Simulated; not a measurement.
Job for the program: U-CCSD(T)/cc-pVTZ on BF3 (SMILES FB(F)F), a point of a bond scan (R = 1.184 Å).

Input:
```yaml
crystal:
  periodic: [false, false, false]
  atoms:
    - {symbol: F, position_ang: [1.06307409, -0.51905035, 0.04994598]}
    - {symbol: B, position_ang: [0.00000000, 0.00000000, -0.00000000]}
    - {symbol: F, position_ang: [-1.08952367, -0.73571051, -0.05074311]}
    - {symbol: F, position_ang: [-0.09166976, 1.31243313, -0.00475242]}
basis:
  gaussian:
    orbitals: cc-pVTZ
correlation: {method: ccsd_t, electrons: outside_noble_gas}
scf: {omitted_lower_state_checks: [cluster_reference]}
magnetization: {spin_polarized: true, initial_magnetization: 0}
```

Output:

```
WARN dft: RAYON_NUM_THREADS=2 ignored (pool sized by the plan → 2); use --threads N
Functional definition: HF
these checks for a lower state are left out or cut short: cluster_reference
integrals: 0.30 GiB planned
758 factors; integrals over basis functions are off by at most 1.6e-3 eV
mean field: 0.32 GiB planned
mean field evaluation 1: about -8795.7412 eV, gradient 2.6e1 eV
mean field evaluation 2: about -8795.7431 eV, gradient 2.6e1 eV
mean field evaluation 4: about -8797.7502 eV, gradient 1.3e0 eV
mean field evaluation 8: about -8797.7591 eV, gradient 5.7e-4 eV
mean field -8797.75913082 eV, -323.3116847225 hartree, gradient 2.1e-6 eV, S^2 0.000000; 0 other end points of the search recorded, 0 dependent functions left out
4 core orbitals not correlated
reference -8797.75913082 eV, -323.3116847225 hartree; 12, 12 occupied and 104, 104 virtual orbitals, 758 factors
second order -22.72607584 eV of doubles, -0.00000000 eV of singles
coupled cluster: 0.85 GiB planned
cycle   1  -22.31815421 eV  change    4.1e-1 eV  update   8.1e-2
cycle   2  -22.69805845 eV  change   -3.8e-1 eV  update   2.1e-2
cycle   3  -22.77566752 eV  change   -7.8e-2 eV  update   1.0e-2
cycle   4  -22.76356925 eV  change    1.2e-2 eV  update   2.0e-3
cycle   5  -22.76156763 eV  change    2.0e-3 eV  update   7.5e-4
cycle   6  -22.76194228 eV  change   -3.7e-4 eV  update   1.8e-4
cycle   7  -22.76192466 eV  change    1.8e-5 eV  update   5.9e-5
cycle   8  -22.76191648 eV  change    8.2e-6 eV  update   1.3e-5
perturbative correction -0.64339336 eV, -0.0236442697 hartree
Total energy: -8821.16444066 eV, -324.1718139942 hartree
Checks for a lower state left out: cluster_reference
```

The calculation finished and met its thresholds.

Cost: around 15 core-seconds (rough).
